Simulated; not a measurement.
**Reading a saddle point**

A first-order saddle point of C2H10Si, closed shell, PBE0-D4/def2-TZVP, with one imaginary mode of 1515i cm⁻¹:

Si1  (-0.548, 0.281, 0.320)
C2  (0.634, -1.538, 0.556)
H3  (-1.600, -0.706, -0.161)
H4  (-1.127, 0.762, 1.602)
C5  (-0.381, 1.397, -1.169)
H6  (0.944, -0.235, 0.777)
H7  (0.965, 0.896, 0.881)
H8  (-0.066, -2.061, 1.207)
H9  (0.547, -1.890, -0.472)
H10  (1.657, -1.730, 0.909)
H11  (0.353, 0.971, -1.859)
H12  (-0.041, 2.397, -0.895)
H13  (-1.337, 1.456, -1.697)
(Å)

Program: an electronic-structure code. Basis: def2-TZVPP and def2-QZVPP. Cores are frozen in the correlated methods. Extrapolation: Hartree–Fock as exp(−7.88 √X), correlation as X^−2.97.

Task: Which contacts change along the imaginary mode, and what lies on either side? (Judge from chemistry; the calculation decides.)

Result: The calculation gives: The step is C₂H₈Si (C[SiH2]C) + H₂ → CH₆Si ([CH3][SiH3]) + CH₄, with the molecules in contact on both sides. Shortening one way: Si1–H7, C2–H6; lengthening the same way: Si1–C2, H6–H7.
```json
{"pair": "Si1–H7", "one side (Å)": "3.40", "saddle (Å)": "1.73", "other side (Å)": "1.49"}
{"pair": "C2–H6", "one side (Å)": "3.93", "saddle (Å)": "1.36", "other side (Å)": "1.09"}
{"pair": "Si1–C2", "one side (Å)": "1.87", "saddle (Å)": "2.18", "other side (Å)": "3.98"}
{"pair": "H6–H7", "one side (Å)": "0.75", "saddle (Å)": "1.14", "other side (Å)": "3.22"}
```

Task: Which side is lower, and how far does the saddle lie above each? (To be estimated.)

Result: Computed: The side with Si1–H7, C2–H6 short is lower by 27.7 kJ/mol; the saddle lies 332.4 kJ/mol above it and 304.7 kJ/mol above the other (CCSD(T) at an estimated basis limit (MP2 extrapolated from triple and quadruple zeta, plus CCSD(T) − MP2 in triple zeta); electronic energies).

T1 diagnostic: at most 0.011.

Labels in which every atom is bracketed show which atoms are joined, not bond orders.

For scale, one of the runs: CCSD(T)/def2-TZVPP, 244 basis functions, launched by `dft run in.yaml --threads 4 --pin off --events-out ev --progress --plain --max-ram 9574MiB`. Hardware: 4 CPU threads of an Arm Neoverse V2, shared host. Wall time 61 s; peak host memory 4.7 GiB.
